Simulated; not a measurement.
A run for the program: R-SVWN5/def2-TZVPPD on C2H2 (SMILES C#C) with ghost functions. Files ending in .json are basis or fitting sets from the Basis Set Exchange.

Input:
```yaml
crystal:
  periodic: [false, false, false]
  atoms:
    - {symbol: C, position_ang: [0.44855402, 0.04749817, -0.63770742]}
    - {symbol: C, position_ang: [-0.22974511, -0.02318858, 0.34725695]}
    - {symbol: H, position_ang: [1.04223418, 0.10927091, -1.51685729]}
    - {symbol: H, position_ang: [-0.81984812, -0.08466592, 1.23547585]}
basis:
  gaussian:
    orbitals: def2-TZVPPD.json
    ghost_atoms:
      - {symbol: C, position_ang: [0.31994435, 0.05486482, 3.72837051]}
      - {symbol: O, position_ang: [-0.84705071, -0.07755054, 3.47485930]}
      - {symbol: H, position_ang: [1.08331487, 0.13731841, 2.93258902]}
      - {symbol: H, position_ang: [0.68544865, 0.10057601, 4.77070893]}
hamiltonian:
  xc: {name: SVWN5}
scf: {lower_state_search: off}
```

The head of its log:

```
WARN dft: RAYON_NUM_THREADS=1 ignored (pool sized by the plan → 1); use --threads N
Functional definition: SVWN5
these checks for a lower state are left out or cut short: stability, starts, cluster_reference, orbital_swaps, neighbouring_geometries, increment
integrals: 0.09 GiB planned
908 factors; their error is unknown
mean field: 0.82 GiB planned
mean field evaluation 1: about -2078.4723 eV, gradient 5.2e1 eV
mean field evaluation 2: about -2071.3702 eV, gradient 7.2e1 eV
```

Question: Give the final energy of this run.

Answer: -76.6242 hartree.
